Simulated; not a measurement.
**Molecular dynamics of BFH7N**

Input file:

```yaml
crystal:
  periodic: [false, false, false]
  atoms:
    - { symbol: B, position_ang: [-1.2122, -0.0627, -0.994] }
    - { symbol: H, position_ang: [-0.1426, -1.0338, -0.5501] }
    - { symbol: H, position_ang: [-2.2354, -0.3742, -0.5313] }
    - { symbol: H, position_ang: [-1.0617, 0.21, -2.1173] }
    - { symbol: H, position_ang: [0.2949, 0.8808, 0.5488] }
    - { symbol: F, position_ang: [-0.6544, 1.2443, -0.101] }
    - { symbol: H, position_ang: [0.5505, -0.8032, 0.1113] }
    - { symbol: "N", position_ang: [1.2001, -0.0051, 0.9708] }
    - { symbol: H, position_ang: [2.152, 0.2092, 0.7241] }
    - { symbol: H, position_ang: [1.1088, -0.2654, 1.9386] }
magnetization:
  spin_polarized: true
basis:
  gaussian: { orbitals: def2-SVP }
hamiltonian:
  xc: hf
md:
  timestep: 0.5
  n_steps: 150
  ensemble: nve
  temperature: 300.0
  initial_velocities: maxwell_boltzmann
  seed: 429431
```

Launched with:

```bash
$ dft run input.yaml --threads 1 --pin off --max-ram 2048MiB --backend cpu --events-out ev --progress --plain --runs-dir out
```

It starts from a rough guess of a transition structure, not a stationary point.

Output, in part (one step line in 2, the closing report, with atoms numbered from 0):

```
md step     0: t =     0.00 fs  T =   300.0 K  F+E_penalty+E_count = -4963.45137679 eV  E_kin = 0.310224 eV  conserved = -4963.14115279 eV  (34 SCF iters)
md step     2: t =     1.00 fs  T =   315.2 K  F+E_penalty+E_count = -4963.46585722 eV  E_kin = 0.325969 eV  conserved = -4963.13988825 eV  (26 SCF iters)
md step     4: t =     2.00 fs  T =   587.7 K  F+E_penalty+E_count = -4963.74754516 eV  E_kin = 0.607756 eV  conserved = -4963.13978934 eV  (27 SCF iters)
md step     6: t =     3.00 fs  T =  1113.5 K  F+E_penalty+E_count = -4964.29467549 eV  E_kin = 1.151463 eV  conserved = -4963.14321237 eV  (26 SCF iters)
md step     8: t =     4.00 fs  T =  1680.9 K  F+E_penalty+E_count = -4964.89204368 eV  E_kin = 1.738150 eV  conserved = -4963.15389363 eV  (35 SCF iters)
md step    10: t =     5.00 fs  T =  1748.5 K  F+E_penalty+E_count = -4964.97439090 eV  E_kin = 1.808042 eV  conserved = -4963.16634898 eV  (34 SCF iters)
md step    12: t =     6.00 fs  T =  1046.1 K  F+E_penalty+E_count = -4964.22229239 eV  E_kin = 1.081765 eV  conserved = -4963.14052699 eV  (34 SCF iters)
md step    14: t =     7.00 fs  T =   941.9 K  F+E_penalty+E_count = -4964.11236667 eV  E_kin = 0.973985 eV  conserved = -4963.13838187 eV  (34 SCF iters)
md step    16: t =     8.00 fs  T =  1541.6 K  F+E_penalty+E_count = -4964.75806839 eV  E_kin = 1.594185 eV  conserved = -4963.16388366 eV  (34 SCF iters)
md step    18: t =     9.00 fs  T =  1554.6 K  F+E_penalty+E_count = -4964.76114889 eV  E_kin = 1.607584 eV  conserved = -4963.15356446 eV  (34 SCF iters)
md step    20: t =    10.00 fs  T =  1176.9 K  F+E_penalty+E_count = -4964.36228863 eV  E_kin = 1.216972 eV  conserved = -4963.14531665 eV  (35 SCF iters)
md step    22: t =    11.00 fs  T =   837.9 K  F+E_penalty+E_count = -4964.00807055 eV  E_kin = 0.866480 eV  conserved = -4963.14159022 eV  (37 SCF iters)
md step    24: t =    12.00 fs  T =   747.5 K  F+E_penalty+E_count = -4963.91340793 eV  E_kin = 0.773011 eV  conserved = -4963.14039720 eV  (38 SCF iters)
md step    26: t =    13.00 fs  T =   962.5 K  F+E_penalty+E_count = -4964.13752366 eV  E_kin = 0.995254 eV  conserved = -4963.14226979 eV  (37 SCF iters)
md step    28: t =    14.00 fs  T =  1351.9 K  F+E_penalty+E_count = -4964.54798723 eV  E_kin = 1.397948 eV  conserved = -4963.15003896 eV  (37 SCF iters)
md step    30: t =    15.00 fs  T =  1487.0 K  F+E_penalty+E_count = -4964.69877039 eV  E_kin = 1.537718 eV  conserved = -4963.16105276 eV  (35 SCF iters)
md step    32: t =    16.00 fs  T =  1035.8 K  F+E_penalty+E_count = -4964.21559659 eV  E_kin = 1.071091 eV  conserved = -4963.14450598 eV  (34 SCF iters)
md step    34: t =    17.00 fs  T =   875.3 K  F+E_penalty+E_count = -4964.04567845 eV  E_kin = 0.905119 eV  conserved = -4963.14055947 eV  (35 SCF iters)
md step    36: t =    18.00 fs  T =  1239.0 K  F+E_penalty+E_count = -4964.43517076 eV  E_kin = 1.281198 eV  conserved = -4963.15397297 eV  (35 SCF iters)
md step    38: t =    19.00 fs  T =  1381.7 K  F+E_penalty+E_count = -4964.58047404 eV  E_kin = 1.428839 eV  conserved = -4963.15163508 eV  (34 SCF iters)
md step    40: t =    20.00 fs  T =  1226.0 K  F+E_penalty+E_count = -4964.41488261 eV  E_kin = 1.267816 eV  conserved = -4963.14706616 eV  (37 SCF iters)
md step    42: t =    21.00 fs  T =   966.3 K  F+E_penalty+E_count = -4964.14308233 eV  E_kin = 0.999275 eV  conserved = -4963.14380759 eV  (37 SCF iters)
md step    44: t =    22.00 fs  T =   783.7 K  F+E_penalty+E_count = -4963.95214922 eV  E_kin = 0.810374 eV  conserved = -4963.14177497 eV  (39 SCF iters)
md step    46: t =    23.00 fs  T =   806.1 K  F+E_penalty+E_count = -4963.97444627 eV  E_kin = 0.833559 eV  conserved = -4963.14088724 eV  (25 SCF iters)
md step    48: t =    24.00 fs  T =  1081.8 K  F+E_penalty+E_count = -4964.26302670 eV  E_kin = 1.118704 eV  conserved = -4963.14432319 eV  (25 SCF iters)
md step    50: t =    25.00 fs  T =  1382.7 K  F+E_penalty+E_count = -4964.58926822 eV  E_kin = 1.429825 eV  conserved = -4963.15944332 eV  (34 SCF iters)
md step    52: t =    26.00 fs  T =  1046.7 K  F+E_penalty+E_count = -4964.24185242 eV  E_kin = 1.082374 eV  conserved = -4963.15947844 eV  (34 SCF iters)
md step    54: t =    27.00 fs  T =   610.7 K  F+E_penalty+E_count = -4963.75622748 eV  E_kin = 0.631493 eV  conserved = -4963.12473427 eV  (34 SCF iters)
md step    56: t =    28.00 fs  T =  1291.5 K  F+E_penalty+E_count = -4964.49979965 eV  E_kin = 1.335525 eV  conserved = -4963.16427496 eV  (33 SCF iters)
md step    58: t =    29.00 fs  T =  1559.9 K  F+E_penalty+E_count = -4964.76866519 eV  E_kin = 1.613075 eV  conserved = -4963.15558990 eV  (35 SCF iters)
md step    60: t =    30.00 fs  T =  1312.9 K  F+E_penalty+E_count = -4964.50349813 eV  E_kin = 1.357609 eV  conserved = -4963.14588883 eV  (24 SCF iters)
md step    62: t =    31.00 fs  T =  1042.5 K  F+E_penalty+E_count = -4964.22019598 eV  E_kin = 1.078050 eV  conserved = -4963.14214631 eV  (26 SCF iters)
md step    64: t =    32.00 fs  T =   983.9 K  F+E_penalty+E_count = -4964.15761079 eV  E_kin = 1.017401 eV  conserved = -4963.14020948 eV  (26 SCF iters)
md step    66: t =    33.00 fs  T =  1242.4 K  F+E_penalty+E_count = -4964.42623087 eV  E_kin = 1.284702 eV  conserved = -4963.14152929 eV  (26 SCF iters)
md step    68: t =    34.00 fs  T =  1714.1 K  F+E_penalty+E_count = -4964.92302826 eV  E_kin = 1.772562 eV  conserved = -4963.15046645 eV  (37 SCF iters)
md step    70: t =    35.00 fs  T =  1879.7 K  F+E_penalty+E_count = -4965.11090670 eV  E_kin = 1.943804 eV  conserved = -4963.16710256 eV  (38 SCF iters)
md step    72: t =    36.00 fs  T =  1193.3 K  F+E_penalty+E_count = -4964.37692496 eV  E_kin = 1.233926 eV  conserved = -4963.14299893 eV  (34 SCF iters)
md step    74: t =    37.00 fs  T =  1002.8 K  F+E_penalty+E_count = -4964.17429488 eV  E_kin = 1.036946 eV  conserved = -4963.13734869 eV  (35 SCF iters)
md step    76: t =    38.00 fs  T =  1542.7 K  F+E_penalty+E_count = -4964.75985682 eV  E_kin = 1.595257 eV  conserved = -4963.16459991 eV  (33 SCF iters)
md step    78: t =    39.00 fs  T =  1421.0 K  F+E_penalty+E_count = -4964.62115795 eV  E_kin = 1.469463 eV  conserved = -4963.15169461 eV  (35 SCF iters)
md step    80: t =    40.00 fs  T =   969.3 K  F+E_penalty+E_count = -4964.14497598 eV  E_kin = 1.002345 eV  conserved = -4963.14263087 eV  (37 SCF iters)
md step    82: t =    41.00 fs  T =   698.8 K  F+E_penalty+E_count = -4963.86141348 eV  E_kin = 0.722637 eV  conserved = -4963.13877667 eV  (26 SCF iters)
md step    84: t =    42.00 fs  T =   842.1 K  F+E_penalty+E_count = -4964.00985186 eV  E_kin = 0.870798 eV  conserved = -4963.13905371 eV  (25 SCF iters)
md step    86: t =    43.00 fs  T =  1368.8 K  F+E_penalty+E_count = -4964.56026297 eV  E_kin = 1.415499 eV  conserved = -4963.14476378 eV  (24 SCF iters)
md step    88: t =    44.00 fs  T =  1909.4 K  F+E_penalty+E_count = -4965.13467374 eV  E_kin = 1.974431 eV  conserved = -4963.16024270 eV  (34 SCF iters)
md step    90: t =    45.00 fs  T =  1675.8 K  F+E_penalty+E_count = -4964.90281408 eV  E_kin = 1.732876 eV  conserved = -4963.16993798 eV  (34 SCF iters)
md step    92: t =    46.00 fs  T =   789.2 K  F+E_penalty+E_count = -4963.93991350 eV  E_kin = 0.816116 eV  conserved = -4963.12379796 eV  (34 SCF iters)
md step    94: t =    47.00 fs  T =  1125.4 K  F+E_penalty+E_count = -4964.31864354 eV  E_kin = 1.163758 eV  conserved = -4963.15488564 eV  (38 SCF iters)
md step    96: t =    48.00 fs  T =  1628.5 K  F+E_penalty+E_count = -4964.84577064 eV  E_kin = 1.684008 eV  conserved = -4963.16176241 eV  (24 SCF iters)
md step    98: t =    49.00 fs  T =  1451.3 K  F+E_penalty+E_count = -4964.65203321 eV  E_kin = 1.500800 eV  conserved = -4963.15123322 eV  (24 SCF iters)
md step   100: t =    50.00 fs  T =  1000.3 K  F+E_penalty+E_count = -4964.17732217 eV  E_kin = 1.034424 eV  conserved = -4963.14289861 eV  (25 SCF iters)
md step   102: t =    51.00 fs  T =   735.9 K  F+E_penalty+E_count = -4963.89996268 eV  E_kin = 0.760938 eV  conserved = -4963.13902483 eV  (26 SCF iters)
md step   104: t =    52.00 fs  T =   890.3 K  F+E_penalty+E_count = -4964.06082026 eV  E_kin = 0.920645 eV  conserved = -4963.14017559 eV  (25 SCF iters)
md step   106: t =    53.00 fs  T =  1377.1 K  F+E_penalty+E_count = -4964.57447926 eV  E_kin = 1.424057 eV  conserved = -4963.15042203 eV  (25 SCF iters)
md step   108: t =    54.00 fs  T =  1621.6 K  F+E_penalty+E_count = -4964.84378278 eV  E_kin = 1.676897 eV  conserved = -4963.16688530 eV  (24 SCF iters)
md step   110: t =    55.00 fs  T =  1152.6 K  F+E_penalty+E_count = -4964.33087899 eV  E_kin = 1.191881 eV  conserved = -4963.13899831 eV  (32 SCF iters)
md step   112: t =    56.00 fs  T =  1286.0 K  F+E_penalty+E_count = -4964.47896365 eV  E_kin = 1.329855 eV  conserved = -4963.14910883 eV  (34 SCF iters)
md step   114: t =    57.00 fs  T =  1746.1 K  F+E_penalty+E_count = -4964.96676988 eV  E_kin = 1.805633 eV  conserved = -4963.16113721 eV  (35 SCF iters)
md step   116: t =    58.00 fs  T =  1641.0 K  F+E_penalty+E_count = -4964.84866469 eV  E_kin = 1.696949 eV  conserved = -4963.15171572 eV  (24 SCF iters)
md step   118: t =    59.00 fs  T =  1257.2 K  F+E_penalty+E_count = -4964.44701173 eV  E_kin = 1.300096 eV  conserved = -4963.14691529 eV  (25 SCF iters)
md step   120: t =    60.00 fs  T =   880.5 K  F+E_penalty+E_count = -4964.05037462 eV  E_kin = 0.910540 eV  conserved = -4963.13983503 eV  (26 SCF iters)
md step   122: t =    61.00 fs  T =   874.6 K  F+E_penalty+E_count = -4964.04248385 eV  E_kin = 0.904392 eV  conserved = -4963.13809182 eV  (26 SCF iters)
md step   124: t =    62.00 fs  T =  1327.8 K  F+E_penalty+E_count = -4964.51803369 eV  E_kin = 1.373068 eV  conserved = -4963.14496527 eV  (26 SCF iters)
md step   126: t =    63.00 fs  T =  1821.6 K  F+E_penalty+E_count = -4965.04608092 eV  E_kin = 1.883699 eV  conserved = -4963.16238172 eV  (24 SCF iters)
md step   128: t =    64.00 fs  T =  1546.8 K  F+E_penalty+E_count = -4964.76224449 eV  E_kin = 1.599522 eV  conserved = -4963.16272254 eV  (24 SCF iters)
md step   130: t =    65.00 fs  T =   904.2 K  F+E_penalty+E_count = -4964.06619850 eV  E_kin = 0.935062 eV  conserved = -4963.13113622 eV  (24 SCF iters)
md step   132: t =    66.00 fs  T =  1210.4 K  F+E_penalty+E_count = -4964.40548831 eV  E_kin = 1.251635 eV  conserved = -4963.15385312 eV  (23 SCF iters)
md step   134: t =    67.00 fs  T =  1576.8 K  F+E_penalty+E_count = -4964.79059512 eV  E_kin = 1.630494 eV  conserved = -4963.16010136 eV  (24 SCF iters)
md step   136: t =    68.00 fs  T =  1378.0 K  F+E_penalty+E_count = -4964.57613414 eV  E_kin = 1.424955 eV  conserved = -4963.15117867 eV  (24 SCF iters)
md step   138: t =    69.00 fs  T =   940.8 K  F+E_penalty+E_count = -4964.11444317 eV  E_kin = 0.972858 eV  conserved = -4963.14158511 eV  (25 SCF iters)
md step   140: t =    70.00 fs  T =   772.0 K  F+E_penalty+E_count = -4963.93653029 eV  E_kin = 0.798283 eV  conserved = -4963.13824708 eV  (25 SCF iters)
md step   142: t =    71.00 fs  T =  1067.8 K  F+E_penalty+E_count = -4964.24555500 eV  E_kin = 1.104170 eV  conserved = -4963.14138492 eV  (25 SCF iters)
md step   144: t =    72.00 fs  T =  1619.7 K  F+E_penalty+E_count = -4964.82879685 eV  E_kin = 1.674929 eV  conserved = -4963.15386757 eV  (24 SCF iters)
md step   146: t =    73.00 fs  T =  1752.2 K  F+E_penalty+E_count = -4964.97897064 eV  E_kin = 1.811877 eV  conserved = -4963.16709404 eV  (24 SCF iters)
md step   148: t =    74.00 fs  T =  1163.7 K  F+E_penalty+E_count = -4964.34040624 eV  E_kin = 1.203331 eV  conserved = -4963.13707474 eV  (24 SCF iters)
md step   150: t =    75.00 fs  T =  1231.7 K  F+E_penalty+E_count = -4964.41928319 eV  E_kin = 1.273721 eV  conserved = -4963.14556227 eV  (27 SCF iters)
Total energy: -4964.41928319 eV, -182.4390436530 hartree
Atom 0 at    -1.744945    -0.181097    -1.404026 Å, force    -0.459284    -0.109396    -1.444202 eV/Å
Atom 1 at    -0.891337    -0.879574    -0.971967 Å, force     0.065521    -0.389096     0.196668 eV/Å
Atom 2 at    -2.881118    -0.201133    -0.890787 Å, force     1.060597     0.366010    -0.445955 eV/Å
Atom 3 at    -1.509663     0.252497    -2.588071 Å, force    -0.544921    -0.171331     1.700565 eV/Å
Atom 4 at     0.124185     0.978348     0.330582 Å, force     4.517837    -2.156282     1.947264 eV/Å
Atom 5 at    -0.585178     1.280786    -0.032442 Å, force    -4.504520     2.332702    -2.108002 eV/Å
Atom 6 at     1.833963    -0.825531     0.909969 Å, force     1.803912    -7.879361    -2.588823 eV/Å
Atom 7 at     1.563802    -0.029792     1.197053 Å, force    -2.614322     6.314237    -1.149618 eV/Å
Atom 8 at     2.359422     0.463353     1.351962 Å, force     2.458981     2.127519     0.893534 eV/Å
Atom 9 at     0.985698    -0.039415     1.943484 Å, force    -1.783800    -0.435001     2.998570 eV/Å
Dipole moment:     0.682937    -0.197966     0.586752 e Å
```

The run went to its last step. Fragments with unpaired electrons part while the orbitals are held closed-shell, so from then on the energies and the motion are artefacts of the method.

The planned step would form B1–F6, H5–N8, H2–H7 and break B1–H2, H5–F6, H7–N8. These pairs go: B1–F6 1.68 → 2.32 Å, H5–N8 1.34 → 1.96 Å, H2–H7 0.99 → 3.31 Å, B1–H2 1.51 → 1.18 Å, H5–F6 1.21 → 0.85 Å, H7–N8 1.34 → 0.89 Å. In the last frame they stand as before the step (other bonds may differ from the relaxed reactants and products). It ends as BH3 + FH + H3N. Pairs count as bonded within 1.25 times the sum of covalent radii (0.12 Å more for H–H).

Last frame:

```xyz
10
Properties=species:S:1:pos:R:3
B -1.745 -0.181 -1.404
H -0.891 -0.880 -0.972
H -2.881 -0.201 -0.891
H -1.510 0.253 -2.588
H 0.124 0.978 0.331
F -0.585 1.281 -0.032
H 1.834 -0.826 0.910
N 1.564 -0.030 1.197
H 2.359 0.463 1.352
H 0.986 -0.039 1.944
```

Time of the run: 2.4 min on 1 thread of Arm Neoverse V2 (shared host), peak memory 0.15 GiB.
